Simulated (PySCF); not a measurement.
The scaffold allyl-X carries different groups X. Gas-phase values, no solvent. One relaxed conformer stands for each flexible species; it need not be the lowest. Strings in code marks are SMILES.

All values below come from PBE-D3(BJ)/def2-TZVP // B3LYP-D3(BJ)/def2-TZVP in PySCF. All candidates: neutral, multiplicity 1. Delta-SCF ions had no search for a lower state. Excitations are Tamm–Dancoff values on a coarser integration grid. The basis has no diffuse functions, so Rydberg states are missing or too high.

- brightest of the four lowest singlets (TDA) = 7.52 eV
- S1 excitation (TDA) = 6.99 eV
- vertical ionisation energy (Delta-SCF) = 9.58 eV

Question: Identify which member has these values.
(A) `C=CCCO`
(B) `C=CCC` (C–C–C–C torsion 120°)
(C) `C=CC[SeH]` (C–C–C–Se torsion -115°, C–C–Se–H torsion 57°)
(D) `C=CCCF` (C–C–C–C torsion 116°, C–C–C–F torsion 176°)

Answer: B, `C=CCC` (C–C–C–C torsion 120°). The others give `C=CCCF` (C–C–C–C torsion 116°, C–C–C–F torsion 176°): 6.86 eV, 6.75 eV, 9.77 eV; `C=CC[SeH]` (C–C–C–Se torsion -115°, C–C–Se–H torsion 57°): 5.79 eV, 4.23 eV, 8.53 eV; `C=CCCO`: 6.75 eV, 5.15 eV, 9.25 eV
